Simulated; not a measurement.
Input for the program: U-CCSD(T)/cc-pV(T+d)Z on AlH3 (SMILES [AlH3]), a point of a bond scan (R = 3.634 Å). Files ending in .json are basis or fitting sets from the Basis Set Exchange.

Input:
```yaml
crystal:
  periodic: [false, false, false]
  atoms:
    - {symbol: Al, position_ang: [0.00000000, 0.00000000, -0.00000000]}
    - {symbol: H, position_ang: [3.61870160, -0.33614707, -0.00362537]}
    - {symbol: H, position_ang: [-0.91324451, -1.28948502, 0.00099481]}
    - {symbol: H, position_ang: [-0.66010401, 1.43563592, 0.00058143]}
basis:
  gaussian:
    orbitals: cc-pV_T+d_Z.json
correlation: {method: ccsd_t, electrons: outside_noble_gas}
scf: {omitted_lower_state_checks: [cluster_reference]}
magnetization: {spin_polarized: true, initial_magnetization: 0}
```

It printed:

```
WARN dft: RAYON_NUM_THREADS=2 ignored (pool sized by the plan → 2); use --threads N
Functional definition: HF
these checks for a lower state are left out or cut short: cluster_reference
integrals: 0.09 GiB planned
454 factors; integrals over basis functions are off by at most 1.1e-3 eV
mean field: 0.13 GiB planned
mean field evaluation 1: about -6623.1576 eV, gradient 9.9e0 eV
mean field evaluation 2: about -6623.1525 eV, gradient 9.8e0 eV
mean field evaluation 4: about -6624.9708 eV, gradient 1.1e0 eV
mean field evaluation 8: about -6624.9854 eV, gradient 8.5e-4 eV
mean field evaluation 16: about -6627.0336 eV, gradient 8.0e-1 eV
mean field evaluation 32: about -6627.0305 eV, gradient 6.9e-7 eV
mean field evaluation 64: about -6627.0226 eV, gradient 7.3e-1 eV
mean field -6627.03054249 eV, -243.5388804740 hartree, gradient 9.2e-7 eV, S^2 0.959533; 8 other end points of the search recorded, 0 dependent functions left out
5 core orbitals not correlated
reference -6627.03054249 eV, -243.5388804740 hartree; 3, 3 occupied and 73, 73 virtual orbitals, 454 factors
second order -1.87330733 eV of doubles, -0.00000000 eV of singles
coupled cluster: 0.24 GiB planned
cycle   1  -2.22636768 eV  change   -3.5e-1 eV  update   5.1e-2
cycle   2  -2.39041634 eV  change   -1.6e-1 eV  update   2.2e-2
cycle   3  -2.40036275 eV  change   -9.9e-3 eV  update   9.5e-3
cycle   4  -2.40276697 eV  change   -2.4e-3 eV  update   6.1e-3
cycle   5  -2.40503669 eV  change   -2.3e-3 eV  update   5.3e-3
cycle   6  -2.40932894 eV  change   -4.3e-3 eV  update   4.8e-3
cycle   7  -2.41667163 eV  change   -7.3e-3 eV  update   4.2e-3
cycle   8  -2.42662073 eV  change   -9.9e-3 eV  update   3.3e-3
cycle   9  -2.43249184 eV  change   -5.9e-3 eV  update   2.0e-3
cycle  10  -2.43542622 eV  change   -2.9e-3 eV  update   9.9e-4
cycle  11  -2.43641941 eV  change   -9.9e-4 eV  update   4.4e-4
cycle  12  -2.43650921 eV  change   -9.0e-5 eV  update   1.7e-4
cycle  13  -2.43642284 eV  change    8.6e-5 eV  update   6.8e-5
cycle  14  -2.43639034 eV  change    3.3e-5 eV  update   3.1e-5
cycle  15  -2.43639956 eV  change   -9.2e-6 eV  update   1.7e-5
cycle  16  -2.43640957 eV  change   -1.0e-5 eV  update   9.3e-6
cycle  17  -2.43641144 eV  change   -1.9e-6 eV  update   3.7e-6
coupled cluster: 0.24 GiB planned
perturbative correction -0.05795445 eV, -0.0021297867 hartree
Total energy: -6629.52490838 eV, -243.6305467295 hartree
Checks for a lower state left out: cluster_reference
```

The calculation finished and met its thresholds. Its determinant has ⟨S²⟩ = 0.96, a mixture of spin states.

Cost: very roughly 4 core-seconds.
